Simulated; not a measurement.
Breaking the Cl1–F2 bond in ClF (multiplicity 1 held). Energies count from the point at 1.641 Å.


R- and RO- levels are restricted; in cc, def2 and unpolarised 6-31G sets they are followed outwards from rest. Unrestricted levels (U-) break spin symmetry where that is lower. Curves can end on different states.

Cores are frozen in the correlated methods.

Codes used: unnamed code (Gaussian orbitals). Values without a source in brackets are computed.

Energies in kcal/mol.

| R (Å) | U-B3LYP/cc-pV(T+d)Z | U-SCS-MP2/cc-pV(T+d)Z | U-CCSD/cc-pV(T+d)Z | R-CCSD(T)/cc-pV(T+d)Z |
|---|---|---|---|---|
| 1.313 | 65.6 | 65.1 | 63.3 | 65.3 |
| 1.477 | 11.6 | 11.1 | 10.1 | 11.2 |
| 1.641 | 0.0 | 0.0 | 0.0 | 0.0 |
| 1.805 | 6.6 | 23.7 | 8.6 | 6.4 |
| 1.969 | 20.4 | 47.2 | 24.2 | 18.6 |
| 2.215 | 41.3 | 56.1 | 42.4 | 35.9 |
| 2.461 | 51.2 | 58.0 | 49.0 | 46.3 |
| 2.872 | 57.2 | 58.4 | 51.0 | 48.3 |
| 3.282 | 59.0 | 58.2 | 50.9 | 42.2 |
| 3.774 | 59.8 | 58.2 | 51.0 | 35.5 |
| 4.430 | 60.0 | 58.4 | 51.2 | 31.0 |
| 5.251 | 60.0 | 58.4 | 51.2 | 28.8 |
| 6.564 | 60.1 | 58.5 | 51.3 | 27.6 |

Doubts at one or more of the structures used: a spin-contaminated determinant (U-B3LYP/cc-pV(T+d)Z, U-SCS-MP2/cc-pV(T+d)Z, U-CCSD/cc-pV(T+d)Z); T1 above 0.05 (U-CCSD/cc-pV(T+d)Z, R-CCSD(T)/cc-pV(T+d)Z); the program's own flag: large difference (U-CCSD/cc-pV(T+d)Z); a restricted determinant that unrestricted orbitals would lower (R-CCSD(T)/cc-pV(T+d)Z); other coupled-cluster roots lie near (R-CCSD(T)/cc-pV(T+d)Z).

The program is a first-principles code.
